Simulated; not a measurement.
Rock-salt SrTe was calculated with r²SCAN (plane waves, PAW).

Run with plane-wave cutoff 500 eV, 4×6×1 k mesh (along the axes of the cell as run), gaussian smearing 0.02 eV, scalar-relativistic PAW data made under PBE.

Q: Predict the surface energy of the (110) face and ionisation potential of the slab.

A: 
* **surface energy of the (110) face**: 0.65 J/m²
* **ionisation potential of the slab**: 4.34 eV

The slab of 16 atoms is relaxed and unreconstructed.

Spin–orbit coupling is not included.

The computed numbers hold no vibrational or temperature effects.
